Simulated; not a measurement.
**Diamond: surface energy of the (100) face by level of theory**

No measured value is used here.

```tsv
level (code)	value (J/m²)
LDA	9.35
PBE	___
PBEsol	8.94
```

### Question
Complete the blanks.

### Answer

- PBE, value (J/m²): 8.47

Computed faces are unreconstructed. Each level is taken at its own relaxed cell. The program's density-functional and Hartree–Fock values are scalar-relativistic unless marked +SOC, with PAW data made under PBE.
